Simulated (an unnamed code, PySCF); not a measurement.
Species: sum formula BHF (charge 0, doublet). It need not be the lowest isomer of its formula. 
Structure (B3LYP-D3(BJ)/def2-TZVP (unnamed code) minimum search):
```xyz
3

B     -0.6180     0.4147     0.0242
F      0.5272    -0.2094    -0.0070
H     -1.6550    -0.1892    -0.0583
```
Charge 0, spin multiplicity 2.


Quantity: enthalpy of formation at 298 K (from the atomisation energy, B3LYP-D3(BJ)/def2-TZVP harmonic zero-point and thermal terms from PySCF, and the atoms' enthalpies of formation in the G2/97 table, which holds older values for B and Si; no spin-orbit terms, and no core term in the frozen-core levels), in kcal/mol. Valence correlation only, unless marked. UHF or UKS for open shells. Spin-orbit coupling is left out. Non-relativistic. The coupled-cluster limit lacks core correlation, which all-electron functionals hold. CBS(X,Y): correlation extrapolated as X^-3; Hartree-Fock from the larger set.

```tsv
level	program	enthalpy of formation at 298 K (kcal/mol)
HF/cc-pVDZ	unnamed code	37.7
HF/cc-pVTZ	unnamed code	28.0
PBE/def2-TZVPD	unnamed code	-28.5
BP86/def2-TZVPD	PySCF	-29.2
B3LYP-D3(BJ)/def2-TZVPD	unnamed code + dftd3	-23.2
PBE0-D4/def2-TZVP	unnamed code + dftd4	-22.7
PBE0-D4/def2-TZVPD	unnamed code + dftd4	-22.5
```

Estimate the value at CCSD(T)/CBS(aug-cc-pVTZ,aug-cc-pVQZ) as computed with the unnamed code.

-19.7 kcal/mol, so PBE0-D4/def2-TZVPD differs from it by -2.8 kcal/mol.
